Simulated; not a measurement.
Input (B2GP-PLYP/def2-TZVPD):

Input:
```yaml
crystal:
  periodic: [false, false, false]
  atoms:
    - {symbol: Si, position_ang: [0.04390558, -0.06769682, -0.01869154]}
    - {symbol: H, position_ang: [-0.15716933, 1.17845905, -0.86390070]}
    - {symbol: H, position_ang: [-0.74566751, 0.21360056, 1.24825763]}
    - {symbol: H, position_ang: [1.45766956, 0.44463684, 0.60925713]}
    - {symbol: H, position_ang: [-1.16951085, -0.88894093, -0.73193245]}
basis:
  gaussian:
    orbitals: def2-TZVPD
hamiltonian:
  xc: {name: B2GP-PLYP}
total_charge: -1
magnetization: {spin_polarized: true, initial_magnetization: 1}
correlation: {electrons: outside_noble_gas}
```

End of the output:

```
integrals: 0.03 GiB planned
574 factors; integrals over basis functions are off by at most 6.5e-4 eV
mean field: 0.23 GiB planned
mean field evaluation 1: about -7934.0352 eV, gradient 6.8e0 eV
mean field evaluation 2: about -7934.0370 eV, gradient 6.8e0 eV
mean field evaluation 4: about -7934.5059 eV, gradient 9.3e-1 eV
mean field evaluation 8: about -7934.5250 eV, gradient 3.6e-2 eV
mean field evaluation 16: about -7934.5251 eV, gradient 8.2e-5 eV
mean field -7934.52513438 eV, -291.5884204741 hartree, gradient 9.1e-6 eV, S^2 0.761167; 0 other end points of the search recorded, 0 dependent functions left out
5 core orbitals not correlated
reference -7934.52524713 eV, -291.5884246176 hartree; 5, 4 occupied and 69, 70 virtual orbitals, 574 factors
second order -4.83177101 eV of doubles, -0.00000000 eV of singles
Total energy: -7936.26468469 eV, -291.6523477690 hartree
```
